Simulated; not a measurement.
## Ligand exchange: HOCN + BH(CH3)(SiH3) → SiH3(CN) + BH(CH3)(OH)

Species: HOCN (cyanic acid) `N#CO`, singlet; BH(CH3)(SiH3), singlet; SiH3(CN), singlet; BH(CH3)(OH), singlet. The partners trade OH for SiH3: C–OH and B–SiH3 bonds give way to C–SiH3 and B–OH.

Shapes, held fixed at every level: PBE0-D4/def2-TZVP. Flexible molecules stand in one conformer, not always the lowest. Programs: an electronic-structure code. The zero-point and thermal change to 298 K, harmonic and unscaled (PBE0-D4/def2-TZVP), is +5.8 kJ/mol.

(1) Estimate ΔH(298 K) of this reaction.

Results:

(1) The highest level, CCSD(T)/CBS estimate, gives ΔH(298 K) = -292.8 kJ/mol; the levels span -301.7 to -264.0. The column of differences is taken from that level and isn't an error. No measured value is set beside it here. The CBS estimate extrapolates MP2 from def2-TZVPP and def2-QZVPP and adds CCSD(T) − MP2 in the triple-zeta set, cores frozen. Core time is wall time times threads, on shared x86 and Arm servers, and rough.

```csv
level,kind,ΔH(298 K) (kJ/mol),less CCSD(T)/CBS estimate,core time (sum over the molecules)
BHLYP-D4/def2-TZVPP,global hybrid,-287.9,+4.9,15 s
PBE0-D4/def2-TZVPP,global hybrid,-264.0,+28.8,16 s
r2SCAN0-D4/def2-TZVPP,global hybrid,-276.4,+16.4,24 s
B2PLYP/def2-TZVPP,double hybrid,-290.9,+1.9,26 s
MP2/def2-SVP,perturbation theory,-299.7,-6.9,–
MP2/def2-TZVPP,perturbation theory,-301.7,-8.9,–
CCSD(T)/def2-TZVPP,coupled cluster or CI,-290.2,+2.6,2.8 min
CCSD(T)/CBS estimate,coupled cluster or CI,-292.8,0.0,8.3 min
```

Time and hardware: 28 of the runs behind this (inputs of 4 to 10 atoms) needed 0.4 s to 1.8 min of wall time each (median 2.5 s), on 2 to 4 threads of AMD EPYC 7R13 or Arm Neoverse V2 (where recorded). For example: BHLYP-D4/def2-TZVPP single point (4 runs), 0.7 to 2.9 s each; PBE0-D4/def2-TZVP vibrational analysis (4 runs), 17 s to 1.8 min each. This isn't a like-for-like benchmark. Some hosts were shared, so the times are rough. The program was a development build.
